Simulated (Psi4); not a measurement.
# Two attempts at CH2O (SMILES C=O)

Wanted: the charge distribution of CH2O, MN12-L/pcSseg-2 (sfX2C, density fitting, IEF-PCM dimethylsulfoxide).

Program for the calculation: Psi4 1.11.

## Step 1: The molecule

CH2O: 4 atoms, total charge 0, spin state singlet. As SMILES, `C=O`. The coordinates come from a PBE0-D4/def2-TZVP (4 decimals) relaxation.

Bond lengths: C1–O2 1.195 Å, C1–H3 1.109 Å, C1–H4 1.109 Å. Angles: O2–C1–H3 122.0°, O2–C1–H4 122.0°, H3–C1–H4 116.0°.

## Step 2: The input as first written

Input file ch2o.sdf:

```

     RDKit          3D

  4  3  0  0  0  0  0  0  0  0999 V2000
   -0.0028   -0.0022   -0.0033 C   0  0  0  0  0  0  0  0  0  0  0  0
    0.6920    0.5444    0.8013 O   0  0  0  0  0  0  0  0  0  0  0  0
   -0.5448    0.5597   -0.7905 H   0  0  0  0  0  0  0  0  0  0  0  0
   -0.1443   -1.1019   -0.0075 H   0  0  0  0  0  0  0  0  0  0  0  0
  2  1  2  0
  3  1  1  0
  4  1  1  0
M  END
$$$$
```

Input file job.py:

```python
import psi4
from rdkit import Chem

psi4.set_memory('1600 MB')
psi4.set_num_threads(1)
psi4.core.set_output_file('run.log', False)

rd = Chem.SDMolSupplier('ch2o.sdf', removeHs=False, sanitize=False)[0]
xyz = rd.GetConformer().GetPositions()
atoms = '\n'.join(f'{a.GetSymbol()} {x:.4f} {y:.4f} {z:.4f}' for a, (x, y, z) in zip(rd.GetAtoms(), xyz))
molecule = psi4.geometry('0 1\n' + atoms + '\nsymmetry c1')

psi4.set_options({
    'scf_type': 'df',
    'docc': [10],
    'relativistic': 'x2c',
    'pcm': True,
})
psi4.pcm_helper("""
  Units = Angstrom
  Medium {
    SolverType = IEFPCM
    Solvent = DMSO
  }
  Cavity {
    Type = GePol
    RadiiSet = UFF
    Scaling = False
    Area = 0.5
    Mode = Implicit
  }
""")

E, wfn = psi4.energy('mn12-l/pcSseg-2', molecule=molecule, return_wfn=True)
psi4.oeprop(wfn, 'MULTIPOLE(3)', 'WIBERG_LOWDIN_INDICES')
print('E =', round(E, 9))
for k, v in sorted(psi4.core.scalar_variables().items()):
    print(f'{k:45s} {v:18.10f}')
```

Command:

```bash
$ python job.py
```

run.log:

```text
Relativistic analytic gradients are not implemented yet, re-routing to finite differences.
  PCM or DDX continuum solvation does not make use of molecular symmetry: further calculations in C1 point group.

   => Loading Basis Set <=

    Name: PCSSEG-2
    Role: ORBITAL
    Keyword: BASIS
```

Standard output:

```text
Traceback (most recent call last):
  File "job.py", line 34, in <module>
    E, wfn = psi4.energy('mn12-l/pcSseg-2', molecule=molecule, return_wfn=True)
RuntimeError:
Fatal Error: Got 10 alpha electrons, expected 8.
DOCC and SOCC must specify the occupation of all electrons or none.
```

It took 2.3 s on 1 thread of Intel Xeon Platinum 8259CL at 2.50GHz (Skylake/Cascade Lake), shared host; peak memory 0.17 GiB.

## Step 3: What went wrong

The program refused the input.

The telling line is `Fatal Error: Got 10 alpha electrons, expected 8.`. Cause: the orbital occupation or active space doesn't match the electron count or the lowest state. To mend it: docc at its default in place of (10).

## Step 4: Second attempt

ch2o.sdf is that of step 2.

Input file run.py:

```python
import psi4
from rdkit import Chem

psi4.set_memory('1600 MB')
psi4.set_num_threads(1)
psi4.core.set_output_file('psi4.out', False)

rd = Chem.SDMolSupplier('ch2o.sdf', removeHs=False, sanitize=False)[0]
xyz = rd.GetConformer().GetPositions()
atoms = '\n'.join(f'{a.GetSymbol()} {x:.4f} {y:.4f} {z:.4f}' for a, (x, y, z) in zip(rd.GetAtoms(), xyz))
geom = psi4.geometry('0 1\n' + atoms + '\nsymmetry c1')

options = {'scf_type': 'df', 'relativistic': 'x2c', 'pcm': True}
psi4.set_options(options)
psi4.pcm_helper("""
  Units = Angstrom
  Medium {
    SolverType = IEFPCM
    Solvent = DMSO
  }
  Cavity {
    Type = GePol
    RadiiSet = UFF
    Scaling = False
    Area = 0.5
    Mode = Implicit
  }
""")

energy_value, wavefunction = psi4.energy("mn12-l/pcSseg-2", molecule=geom, return_wfn=True)
psi4.oeprop(wavefunction, "MULTIPOLE(3)", "WIBERG_LOWDIN_INDICES", title="MN12-L")
print(f'mn12-l/pcSseg-2 energy: {energy_value:.10f} Eh')
```

Command:

```bash
$ python run.py
```

psi4.out:

```text
Relativistic analytic gradients are not implemented yet, re-routing to finite differences.
  PCM or DDX continuum solvation does not make use of molecular symmetry: further calculations in C1 point group.

   => Loading Basis Set <=

    Name: PCSSEG-2
    Role: ORBITAL
    Keyword: BASIS

         ---------------------------------------------------------
                                   SCF
                              RKS Reference
                        1 Threads,   1525 MiB Core
         ---------------------------------------------------------

  ==> Geometry <==

    Molecular point group: c1
    Full point group: C1

    Geometry (in Angstrom), charge = 0, multiplicity = 1:

[... 85 lines left out ...]
    Weights Tolerance      =       1.00E-15
[... 125 lines left out ...]
   @DF-RKS iter   1:  -114.37038318757442   -3.69619e-01   5.81075e-03 ADIIS/DIIS
[... 3 lines left out ...]
   @DF-RKS iter   5:  -114.50247810432242   -6.79465e-04   3.21000e-05 DIIS
[... 3 lines left out ...]
  Energy and wave function converged.
[... 34 lines left out ...]
    One-Electron Energy =                -217.9656707637346358
[... 3 lines left out ...]
    VV10 Nonlocal Energy =                  0.0000000000000000
[... 17 lines left out ...]
 Dipole Y            :          0.4941290           -1.0152113           -0.5210823
[... 20 lines left out ...]
 Dipole Z            :          0.7270679           -1.4941846           -0.7671168
[... 9 lines left out ...]
 L = 3.  Multiply by 0.7117614979 to convert [e a0^3] to [Debye ang^2]
 Octupole XXX        :          7.5702975           -4.9681854            2.6021122
 Octupole XXY        :          1.0186678           -0.2272611            0.7914067
 Octupole XXZ        :          6.8391814           -6.3474991            0.4916823
[... 6 lines of this table left out ...]
 Octupole ZZZ        :         13.3541142          -10.9287448            2.4253694

 ------------------------------------------------------------------------------------

  Wiberg Bond Indices using Orthogonal Lowdin Orbitals:

  Irrep: 1 Size: 4 x 4

                 1                   2                   3                   4

    1     0.00000000000000     2.64644896174618     0.96755818936622     0.96751797274849
    2     2.64644896174618     0.00000000000000     0.15250760730010     0.15250297543913
    3     0.96755818936622     0.15250760730010     0.00000000000000     0.07472496133349
    4     0.96751797274849     0.15250297543913     0.07472496133349     0.00000000000000

  Atomic Valences:

 #  #
 Irrep: 1
      1:    4.581525123860886
      2:    2.951459544485405
      3:    1.194790757999812
      4:    1.194745909521111
```

On the terminal:

```text
mn12-l/pcSseg-2 energy: -114.5024820124 Eh
```

Run time: 12 s. Hardware: 1 thread of Intel Xeon Platinum 8259CL at 2.50GHz (Skylake/Cascade Lake), shared host; peak memory 0.83 GiB.

## Step 5: What came out

At MN12-L/pcSseg-2 (sfX2C, density fitting, IEF-PCM dimethylsulfoxide):

| quantity | value |
| --- | --- |
| total energy | -114.50248 Eh |
| dipole moment | 2.90 D |
| HOMO energy | -6.76 eV |
| LUMO energy | -1.70 eV |
| HOMO–LUMO gap | 5.06 eV |
| solvent term in the energy | -20.4 kJ/mol |
